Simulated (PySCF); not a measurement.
C4H8S: core ionisation energies

Compound: C₄H₈S.
Bonds: C1–C2 (double), C2–S3, S3–C4, C4–C5. Hydrogens: H6, H7 on C1; H8 on C2; H9, H10 on C4; H11, H12, H13 on C5.

The calculation used PySCF 2.14.0, delta-SCF UKS SCAN, pcX-2 on the ionised atom, pcseg-1 elsewhere, spin-free X2C. Each binding energy is the total energy of the core-ionised species, with the hole localised on one atom, minus that of the ground state; both are solved self-consistently, so orbital relaxation is included.

List the computed XPS lines with their assignment.

```json
{"atom(s)": "S3", "environment": "sulfide sulfur", "level": "S 1s", "binding energy (eV)": "2477.00", "above the level's lowest (eV)": "0.00", "count": "1"}
{"atom(s)": "C4", "environment": "sp3 carbon bound to sulfur", "level": "C 1s", "binding energy (eV)": "291.34", "above the level's lowest (eV)": "+1.58", "count": "1"}
{"atom(s)": "C2", "environment": "alkene CH carbon", "level": "C 1s", "binding energy (eV)": "290.96", "above the level's lowest (eV)": "+1.20", "count": "1"}
{"atom(s)": "C5", "environment": "methyl carbon", "level": "C 1s", "binding energy (eV)": "290.76", "above the level's lowest (eV)": "+1.00", "count": "1"}
{"atom(s)": "C1", "environment": "terminal =CH2 carbon", "level": "C 1s", "binding energy (eV)": "289.76", "above the level's lowest (eV)": "0.00", "count": "1"}
```

Lowest listed C 1s: C1, bonded to C (double bond) and 2 H. Highest, 1.58 eV above it: C4, bonded to S, C and 2 H. The widest gap between neighbouring values is 1.00 eV, between 289.76 and 290.76 eV. Summing the Pauling electronegativity differences to the bonded atoms, each weighted by its formal bond order, gives -0.70 for the lowest site and -0.67 for the highest; the largest sum, -0.32, belongs to C2, 0.38 eV below the top. The smallest sum, -1.05, belongs to C5, 1.00 eV above the lowest.

Which effective nuclear charge Zeff reproduces each element's mean 1s value in the hydrogen-like formula E = 13.606 eV × Zeff²?

C (Z = 6): mean 290.7 eV, Zeff = 4.62, Z − Zeff = 1.38; S (Z = 16): mean 2477.0 eV, Zeff = 13.49, Z − Zeff = 2.51. Means run over the listed sites, weighted by atom count.

Not every level is listed. The unrestricted hole states depart most from a pure doublet (⟨S²⟩ = 0.75; over 0.85 named) for C 1s of C2 (0.85), which makes this value less certain. Geometry: GFN2-xTB, one conformer, isolated molecule.

Shape of the structure used: `[CH2:1]=[CH:2][S:3][CH2:4][CH3:5]`: C1–C2–S3–C4 -3°, C2–S3–C4–C5 -78°.

The PySCF run behind this (13 atoms in its input) took 39 s of wall time on one thread (processor not recorded).
